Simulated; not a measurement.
Input file:

```yaml
crystal:
  periodic: [false, false, false]
  atoms:
    - {symbol: Zr, position_ang: [0.000000, 0.000000, 0.000000]}
    - {symbol: S, position_ang: [0.000000, 0.000000, 2.182917]}
basis:
  gaussian: {orbitals: def2-TZVPP}
total_charge: 1
magnetization: {spin_polarized: true, initial_magnetization: 1}
hamiltonian: {xc: {name: PBE0}}
output: {forces: true, orbitals: {seedname: orbitals}}
```

```sh
$ dft run in.yaml --threads 2 --pin off --events-out ev --progress --plain --max-ram 16896MiB --backend cuda --devices 0, --max-vram 18GiB
```

Log:

```
705 factors; their error is unknown
mean field evaluation 1: about -12091.0781 eV, gradient 4.5e1 eV
mean field evaluation 2: about -11912.0138 eV, gradient 1.5e2 eV
mean field evaluation 4: about -12102.8434 eV, gradient 1.2e1 eV
mean field evaluation 8: about -12103.6765 eV, gradient 1.7e-1 eV
mean field evaluation 16: about -12104.0132 eV, gradient 4.9e-1 eV
mean field evaluation 32: about -12103.9886 eV, gradient 3.9e-1 eV
mean field -12104.06036930 eV, -444.8160141448 hartree, gradient 9.5e-7 eV, S^2 0.770881; 3 other end points of the search recorded, 0 dependent functions left out
the calculation of the forces begins
reference -12104.06039579 eV, -444.8160151183 hartree; 14, 13 occupied and 84, 85 virtual orbitals, 705 factors
Total energy: -12104.06039579 eV, -444.8160151183 hartree
Atom 0 at     0.000000     0.000000     0.000000 Å, force    -0.000000     0.000000     1.198561 eV/Å
Atom 1 at     0.000000     0.000000     2.182917 Å, force     0.000000    -0.000000    -1.198561 eV/Å
Dipole moment:     0.000000     0.000000    -1.409010 e Å
```

Forces (eV/Å):
```
Zr   0.000  0.000  1.199
S    0.000  0.000 -1.199
```

Ran on 2 threads of AMD EPYC 7R13 with a shared H100 80 GB, shared host: 2.4 s wall, 0.83 GiB peak host memory.
